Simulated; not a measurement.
**Structure relaxation of LiNi3**

These are results of an electronic-structure code, DFT PBE, scalar-relativistic, plane waves, PAW, not measurements. Cutoff 420 eV, Γ-centred k mesh, Gaussian smearing, collinear spin, first started from parallel moments.

The start puts LiNi3 on the A15 structure type (Pm-3n, No. 223), with Li in place of Si, Ni in place of Cr, at a guessed volume.

```xyz
8
Lattice="4.4058 0.0000 0.0000 0.0000 4.4058 0.0000 0.0000 0.0000 4.4058" Properties=species:S:1:pos:R:3 pbc="T T T"
Li    0.0000    0.0000    0.0000
Li    2.2029    2.2029    2.2029
Ni    0.0000    2.2029    1.1015
Ni    0.0000    2.2029    3.3044
Ni    1.1015    0.0000    2.2029
Ni    3.3044    0.0000    2.2029
Ni    2.2029    3.3044    0.0000
Ni    2.2029    1.1015    0.0000
```

Steps on the 4×4×4 mesh (8 atoms). 4 of 4 steps are shown, and the free energy counts from the last. Trial steps that were taken back and renewals of the plane-wave basis can be among the rows.

| step | ΔF (meV/atom) | V (Å³/atom) | P (GPa) |
| --- | --- | --- | --- |
| 1 | 10.5 | 10.69 | 6.70 |
| 2 | 2.6 | 10.95 | 3.15 |
| 3 | 0.1 | 11.19 | 0.25 |
| 4 | 0.0 | 11.19 | 0.24 |

A final relaxation ran on a 8×8×8 mesh. The relaxed crystal, Pm-3n (No. 223):

```
Li Ni
1.0
     4.47442    0.00000    0.00000
     0.00000    4.47442    0.00000
     0.00000    0.00000    4.47442
Li Ni
2 6
Direct
  0.00000 0.00000 0.00000
  0.50000 0.50000 0.50000
  0.00000 0.50000 0.25000
  0.00000 0.50000 0.75000
  0.25000 0.00000 0.50000
  0.75000 0.00000 0.50000
  0.50000 0.75000 0.00000
  0.50000 0.25000 0.00000
```

```
Volume per atom          : 11.20 Å³
Density                  : 6.79 g/cm³
Energy over the elements : 0.16 eV/atom
Gap on the 8×8×8 mesh    : 0 eV (a metal)
Net moment per atom      : 0.42 μB
Largest site moment      : 0.60 μB
```

Energies over the elements count from the elements' standard structures at the same level, with no empirical corrections.

The final run used a 8×8×8 mesh on its 8-atom cell and 0.10 eV smearing. For metals, differences of a few meV/atom aren't resolved.

Symmetry constrained the relaxation, so the result can be a saddle point.

Cost: 3 runs of about 3 core-minutes in all, on Arm Neoverse V1 (shared hosts).